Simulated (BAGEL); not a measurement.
# HNO3 (SMILES O=NOO) at B3LYP/6-311+G(d,p) (density fitting with cc-pvqz-jkfit)

Aim: the energy change on altering one bond length of HNO3 at B3LYP/6-311+G** (density fitting with cc-pvqz-jkfit), from 2 runs. 

The results are computed with BAGEL 1.2.2.

2 further runs of the same task are left out: 2 set aside as unsound or not needed. Runs told in other sessions of the task aren't counted.

## (1) The molecule

HNO3 has 5 atoms, charge 0, and is taken as a singlet. SMILES: `O=NOO`. The shape is that of a PBE0-D4/def2-TZVP optimisation. This is one conformer, not always the lowest.

Bond lengths: O1–N2 1.180 Å, N2–O3 1.353 Å, O3–O4 1.401 Å, O4–H5 0.984 Å. Angles: O1–N2–O3 114.6°, N2–O3–O4 114.1°, O3–O4–H5 101.0°.

## (2) The energy at B3LYP/6-311+G(d,p) (density fitting with cc-pvqz-jkfit)

Input file calc.json:

```json
{ "bagel": [

{
  "title": "molecule",
  "basis": "6-311+gss.json",
  "df_basis": "cc-pvqz-jkfit",
  "angstrom": true,
  "geometry": [
    { "atom": "O", "xyz": [    0.136350,   -0.835310,    0.979060 ] },
    { "atom": "N", "xyz": [   -0.871770,   -0.628300,    0.400790 ] },
    { "atom": "O", "xyz": [   -0.775090,    0.288530,   -0.589000 ] },
    { "atom": "O", "xyz": [    0.508600,    0.826880,   -0.747550 ] },
    { "atom": "H", "xyz": [    1.001920,    0.348200,   -0.043280 ] }
  ]
},
{ "title": "ks", "xc_func": "b3lyp" },
{ "title": "print", "file": "orbitals.molden", "orbitals": true }

]}
```

The basis set 6-311+G** is read from a file made from the Basis Set Exchange's data (not shown).

The run is started by

```sh
BAGEL_NUM_THREADS=1 BAGEL calc.json > calc.out
```

Standard output:

```text
* using 1 threads per process

  ===============================================================
  ===============================================================

  *** Geometry ***

  { "atom" : "O", "xyz" : [      0.257664,     -1.578507,      1.850155 ] },
  { "atom" : "N", "xyz" : [     -1.647407,     -1.187315,      0.757383 ] },
  { "atom" : "O", "xyz" : [     -1.464708,      0.545243,     -1.113049 ] },
  { "atom" : "O", "xyz" : [      0.961115,      1.562577,     -1.412665 ] },
  { "atom" : "H", "xyz" : [      1.893354,      0.658003,     -0.081787 ] },

  Number of auxiliary basis functions:      475

  Since a DF basis is specified, we compute 2- and 3-index integrals:
    o Being stored without compression. Storage requirement is 0.034 GB

  Number of basis functions:       94
  Number of electrons      :       32

    * METHOD: MOLECULE                             0.21

  *** Kohn-Sham DFT ***

    * Removing 8347 points whose weight is below 1.00e-10
    * Grid points: 66183

  === Nuclear Repulsion ===
   124.5052063583

       - DIIS with orbital gradients will be used.

  === KS iteration (b3lyp / 6-311+gss.json) ===
      0       -243.60470522          0.26311655           0.24
      1       -236.08007037          0.19988625           0.22
      2       -258.40068926          0.21312916           0.22
      3       -265.38245059          0.16547346           0.24
      4       -274.81259733          0.12335802           0.24
      5       -277.57290587          0.10509386           0.23
      6       -280.55500625          0.03446235           0.24
      7       -280.86235146          0.01540970           0.24
      8       -280.91271832          0.00722124           0.23
      9       -280.91482189          0.00624135           0.23
     10       -280.92495277          0.00031628           0.24
     11       -280.92498661          0.00007496           0.23
     12       -280.92498817          0.00001556           0.23
     13       -280.92498823          0.00000530           0.23
     14       -280.92498822          0.00000854           0.23
     15       -280.92498824          0.00000121           0.24
     16       -280.92498824          0.00000050           0.24
     17       -280.92498824          0.00000069           0.23
     18       -280.92498824          0.00000008           0.23
     19       -280.92498824          0.00000001           0.24
     20       -280.92498824          0.00000001           0.24
    * SCF iteration converged.

    * Permanent dipole moment:
           (   -0.312710,     0.081875,    -0.199202) a.u.

    * METHOD: KS                                   5.14

    * METHOD: PRINT                                0.02

  ===============================================================
```

Wall time 5.7 s (1 thread of Arm Neoverse V2, shared host); peak memory 0.31 GiB.

## (3) The distorted shape, same level

Input file calc.json:

```json
{ "bagel" : [

{
  "title" : "molecule",
  "basis" : "6-311+gss.json",
  "df_basis" : "cc-pvqz-jkfit",
  "angstrom" : true,
  "geometry" : [
    { "atom" : "O", "xyz" : [   -0.505486,   -1.104481,    1.058334 ] },
    { "atom" : "N", "xyz" : [   -1.513606,   -0.897471,    0.480064 ] },
    { "atom" : "O", "xyz" : [   -1.416926,    0.019359,   -0.509726 ] },
    { "atom" : "O", "xyz" : [    0.508600,    0.826880,   -0.747550 ] },
    { "atom" : "H", "xyz" : [    1.001920,    0.348200,   -0.043280 ] }
  ]
},
{
  "title" : "ks",
  "xc_func" : "b3lyp"
},
{
  "title" : "print",
  "file" : "orbitals.molden",
  "orbitals" : true
}

]}
```

The basis set 6-311+G** is read from a file made from the Basis Set Exchange's data (not shown).

The run is started by

```sh
BAGEL_NUM_THREADS=1 BAGEL calc.json > calc.out
```

Standard output:

```text
* using 1 threads per process

  ===============================================================
  ===============================================================

  *** Geometry ***

  { "atom" : "O", "xyz" : [     -0.955230,     -2.087167,      1.999961 ] },
  { "atom" : "N", "xyz" : [     -2.860301,     -1.695974,      0.907189 ] },
  { "atom" : "O", "xyz" : [     -2.677602,      0.036583,     -0.963243 ] },
  { "atom" : "O", "xyz" : [      0.961115,      1.562577,     -1.412665 ] },
  { "atom" : "H", "xyz" : [      1.893354,      0.658003,     -0.081787 ] },

  Number of auxiliary basis functions:      475

  Since a DF basis is specified, we compute 2- and 3-index integrals:
    o Being stored without compression. Storage requirement is 0.034 GB

  Number of basis functions:       94
  Number of electrons      :       32

    * METHOD: MOLECULE                             0.21

  *** Kohn-Sham DFT ***

    * Removing 7395 points whose weight is below 1.00e-10
    * Grid points: 67135

  === Nuclear Repulsion ===
   110.1740928039

       - DIIS with orbital gradients will be used.

  === KS iteration (b3lyp / 6-311+gss.json) ===
      0       -217.60443355          0.24923266           0.25
      1       -149.13168363          0.26937211           0.25
      2       -236.13462311          0.20480412           0.24
      3       -269.12237050          0.11604948           0.25
      4       -245.38556018          0.21404790           0.24
      5       -265.43275831          0.15638834           0.24
      6       -267.56007606          0.13679001           0.24
      7       -266.80294299          0.14250789           0.24
      8       -264.21703037          0.13984977           0.24
      9       -277.09245309          0.07474705           0.25
     10       -279.09585426          0.06782760           0.25
     11       -279.00462422          0.06900141           0.24
     12       -279.92391423          0.04696403           0.24
     13       -280.33648304          0.04014044           0.24
     14       -280.79939337          0.01509469           0.25
     15       -280.78079714          0.01831911           0.24
     16       -280.86794481          0.00255773           0.24
     17       -280.86885822          0.00187718           0.24
     18       -280.86971475          0.00035375           0.25
     19       -280.86975746          0.00006175           0.25
     20       -280.86975878          0.00006243           0.25
     21       -280.86976018          0.00002012           0.24
     22       -280.86976021          0.00002010           0.25
     23       -280.86976034          0.00000539           0.24
     24       -280.86976035          0.00000186           0.25
     25       -280.86976035          0.00000089           0.25
     26       -280.86976035          0.00000082           0.24
     27       -280.86976035          0.00000015           0.25
     28       -280.86976035          0.00000004           0.24
     29       -280.86976035          0.00000002           0.24
     30       -280.86976035          0.00000002           0.25
     31       -280.86976035          0.00000000           0.25
    * SCF iteration converged.

    * Permanent dipole moment:
           (   -0.178875,     0.445718,    -0.559118) a.u.

    * METHOD: KS                                   8.07

    * METHOD: PRINT                                0.02

  ===============================================================
```

Run time: 8.7 s. Hardware: 1 thread of Arm Neoverse V2, shared host; peak memory 0.31 GiB.

## (4) Outcome

Level: B3LYP/6-311+G** (density fitting with cc-pvqz-jkfit).

| quantity | value |
| --- | --- |
| first shape: total energy | -280.92499 Eh |
| first shape: dipole moment | 0.97 D |
| first shape: HOMO energy | -9.01 eV |
| first shape: LUMO energy | -3.13 eV |
| first shape: HOMO–LUMO gap | 5.88 eV |
| distorted shape: total energy | -280.86976 Eh |
| distorted shape: dipole moment | 1.87 D |
| distorted shape: HOMO energy | -9.37 eV |
| distorted shape: LUMO energy | -6.24 eV |
| distorted shape: HOMO–LUMO gap | 3.13 eV |
| energy change with the O3–O4 bond stretched from 1.401 to 2.101 Å | 1.503 eV |

**Reading.** One bond (distorted shape) is far stretched, which a spin-restricted single reference describes badly; a broken-symmetry solution may lie lower. With the O3–O4 bond stretched from 1.401 to 2.101 Å the energy rises by 1.50 eV (145 kJ/mol). The first shape isn't relaxed at this level, so the change isn't measured from a minimum. A restricted reference can't describe the breaking bond well at this length.
